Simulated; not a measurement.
Species: C2H5S, charge 0, doublet. C2H5S (SMILES [CH](C)S, doublet).
B3LYP-D3(BJ)/def2-TZVP minimum from the program:
```
C
H 1 1.0800
C 1 1.4873 2 121.01
H 3 1.0916 1 110.45 2 37.93
H 3 1.0934 4 107.87 1 -122.15
H 3 1.0995 4 107.14 5 -114.80
S 1 1.7329 2 118.12 3 -161.68
H 7 1.3427 1 97.92 2 -17.22
```
Charge 0, spin multiplicity 2.

Atomisation energy term by term, kcal/mol (programs: the program). Radicals and triplets start from unrestricted determinants; spin-orbit coupling is neglected. Correlated methods leave the cores frozen. Rows without X2C or -DK are non-relativistic. CBS(X,Y): correlation extrapolated as X^-3, Hartree-Fock from the larger set. A bracket is a step between two methods taken in the basis named. 'core' is core correlation in cc-pwCVTZ (1s frozen past Ne), 'X2C' scalar relativity in cc-pVTZ-DK, both at CCSD(T). Where a partner has so few electrons that a lower coupled-cluster level is exact, that level stands in.

```tsv
term	basis	kcal/mol
Hartree-Fock	cc-pV(Q+d)Z	497.53
CCSD correlation	CBS(cc-pV(T+d)Z,cc-pV(Q+d)Z)	160.45
(T)	CBS(cc-pV(T+d)Z,cc-pV(Q+d)Z)	9.73
CCSDT(Q) - CCSD(T)	cc-pV(D+d)Z	0.52
core correlation	cc-pwCVTZ	2.61
scalar relativity	X2C, cc-pVTZ-DK	-0.77
minus zero-point energy	B3LYP-D3(BJ)/def2-TZVP, harmonic	-37.89
sum: D0		632.2
```
